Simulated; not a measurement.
The input, for the program:

```yaml
crystal:
  periodic: [false, false, false]
  atoms:
    - {symbol: Si, position_ang: [0.002210, 0.030837, 1.097642]}
    - {symbol: Si, position_ang: [0.001376, -0.085721, -1.192943]}
    - {symbol: H, position_ang: [0.049340, 1.267118, 1.939884]}
    - {symbol: H, position_ang: [-0.053437, -1.192366, 1.953668]}
    - {symbol: H, position_ang: [-0.095821, 1.454566, -1.238058]}
basis:
  gaussian: {orbitals: cc-pVDZ}
magnetization: {spin_polarized: false, initial_magnetization: 1}
hamiltonian: {xc: {name: B3LYP}}
correlation: {method: ccsd_t, electrons: valence}
```

```sh
$ dft run in.yaml --threads 1 --pin off --events-out ev --progress --plain --max-ram 2393MiB
```

(1) Roughly how long does this take on 1 thread of Arm Neoverse V1, shared host, and how much host memory?

```
497 factors; integrals over basis functions are off by at most 1.3e-3 eV
mean field evaluation 1: about -15801.8116 eV, gradient 9.4e0 eV
mean field evaluation 2: about -15801.8789 eV, gradient 9.3e0 eV
mean field evaluation 4: about -15802.2750 eV, gradient 2.0e0 eV
mean field evaluation 8: about -15802.3023 eV, gradient 1.2e-1 eV
mean field evaluation 16: about -15802.3024 eV, gradient 1.4e-4 eV
mean field -15802.30237130 eV, -580.7239009601 hartree, gradient 2.5e-6 eV, S^2 0.750000; 2 other end points of the search recorded, 0 dependent functions left out
mean field evaluation 32: about -15769.4278 eV, gradient 8.3e-1 eV
10 core orbitals not correlated: weight in the atoms' cores, before any rotation towards them, 1.000 or more for the frozen orbitals, at most 0.000 for the correlated occupied ones
reference -15769.02794900 eV, -579.5010884948 hartree; 6, 5 occupied and 35, 36 virtual orbitals, 497 factors
second order -4.96690916 eV of doubles, -0.22482704 eV of singles
cycle   1  -5.87563787 eV  change   -6.9e-1 eV  update   6.9e-2
cycle   2  -6.12578983 eV  change   -2.5e-1 eV  update   2.5e-2
cycle   3  -6.15239807 eV  change   -2.7e-2 eV  update   8.4e-3
cycle   4  -6.15400662 eV  change   -1.6e-3 eV  update   4.0e-3
cycle   5  -6.15391609 eV  change    9.1e-5 eV  update   1.9e-3
cycle   6  -6.15401347 eV  change   -9.7e-5 eV  update   9.2e-4
cycle   7  -6.15434809 eV  change   -3.3e-4 eV  update   4.4e-4
cycle   8  -6.15443753 eV  change   -8.9e-5 eV  update   2.3e-4
cycle   9  -6.15439361 eV  change    4.4e-5 eV  update   1.6e-4
cycle  10  -6.15441195 eV  change   -1.8e-5 eV  update   1.3e-4
cycle  11  -6.15441897 eV  change   -7.0e-6 eV  update   7.9e-5
cycle  12  -6.15441097 eV  change    8.0e-6 eV  update   3.1e-5
cycle  13  -6.15439136 eV  change    2.0e-5 eV  update   1.2e-5
cycle  14  -6.15438542 eV  change    5.9e-6 eV  update   6.9e-6
perturbative correction -0.20494181 eV, -0.0075314726 hartree
Total energy: -15775.38727623 eV, -579.7347894599 hartree
```

Results:

(1) 4 s wall and 0.18 GiB.
